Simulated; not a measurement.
```yaml
crystal:
  periodic: [false, false, false]
  atoms:
    - {symbol: N, position_ang: [-0.661438, 1.516557, -0.216376]}
    - {symbol: C, position_ang: [0.076246, 0.694530, 0.382176]}
    - {symbol: C, position_ang: [0.320548, -0.753060, 0.069083]}
    - {symbol: Cl, position_ang: [-0.573693, -1.333725, -1.342706]}
    - {symbol: H, position_ang: [-1.123017, 1.065097, -1.011072]}
    - {symbol: H, position_ang: [0.636477, 1.039435, 1.258380]}
    - {symbol: H, position_ang: [0.033010, -1.369618, 0.923447]}
    - {symbol: H, position_ang: [1.383965, -0.916218, -0.118733]}
basis:
  gaussian: {orbitals: def2-TZVPP, point_charges: [{charge: 1.00, position_ang: [5.541, -0.493, -0.692]}]}
magnetization: {spin_polarized: true, initial_magnetization: 1}
hamiltonian: {xc: {name: revPBE0}, dispersion: d3bj, pseudopotentials: {relativity: none}}
```

```sh
$ dft run in.yaml --threads 2 --pin off --events-out ev --progress --plain --max-ram 4352MiB
```

It prints (some lines left out):

```
Error: a molecule whose nuclei and cores have a total charge of 40 cannot have a net charge of 0 together with 1 unpaired electrons
```

Question: Something in this input is off. What?

Answer: The number of unpaired electrons doesn't fit the electron count. The program refused the input.
